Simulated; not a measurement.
in.yaml

```yaml
crystal:
  periodic: [false, false, false]
  atoms:
    - {symbol: Si, position_ang: [0.000000, 0.000000, 0.000000]}
    - {symbol: N, position_ang: [0.000000, 0.000000, 3.342000]}
basis:
  gaussian: {orbitals: cc-pVDZ}
total_charge: 1
correlation: {method: sc_nevpt2, electrons: outside_noble_gas, active_space: {window: {electrons: 2, orbitals: 2}}}
```

```sh
$ dft run in.yaml --threads 1 --pin off --events-out ev --progress --plain --max-ram 2393MiB
```

Problem. Roughly how long does this take on 1 thread of Arm Neoverse V1, shared host, and how much host memory?

Solution. 0.78 s wall and 0.2 GiB.

```
321 factors; integrals over basis functions are off by at most 6.8e-4 eV
mean field evaluation 1: about -9316.3877 eV, gradient 3.9e1 eV
mean field evaluation 2: about -9316.3884 eV, gradient 3.9e1 eV
mean field evaluation 4: about -9318.6069 eV, gradient 2.9e1 eV
mean field evaluation 8: about -9325.3345 eV, gradient 5.6e0 eV
mean field evaluation 16: about -9325.4974 eV, gradient 1.6e-6 eV
mean field evaluation 32: about -9324.6355 eV, gradient 7.2e0 eV
mean field evaluation 64: about -9325.2430 eV, gradient 7.0e0 eV
mean field -9325.49744623 eV, -342.7057100998 hartree, gradient 2.7e-6 eV, S^2 0.000000; 5 other end points of the search recorded, 0 dependent functions left out; unrestricted orbitals would lower it
reference -9325.49744623 eV, -342.7057100998 hartree; 10, 10 occupied and 22, 22 virtual orbitals, 321 factors
state -9328.83519204 eV, -342.8283699957 hartree
state -9328.83519204 eV, -342.8283699957 hartree; corrected -9332.33098219 eV, -342.9568379144 hartree
state -9328.60376044 eV, -342.8198650415 hartree
state -9328.60376044 eV, -342.8198650415 hartree; corrected -9332.06792973 eV, -342.9471709148 hartree
state -9328.83519204 eV, -342.8283699957 hartree; corrected -9332.33098219 eV, -342.9568379144 hartree
2 active orbitals were swapped for others, from the solution at -9328.60375632 eV, -342.8198648902 hartree to that at -9328.83519204 eV, -342.8283699957 hartree; typed "places" are swapped only where nearly empty or full, and so, without "given_window_search", are "orbital_numbers", "shells" and a window whose orbitals a file names under [Active]
Total energy: -9332.33098219 eV, -342.9568379144 hartree
```
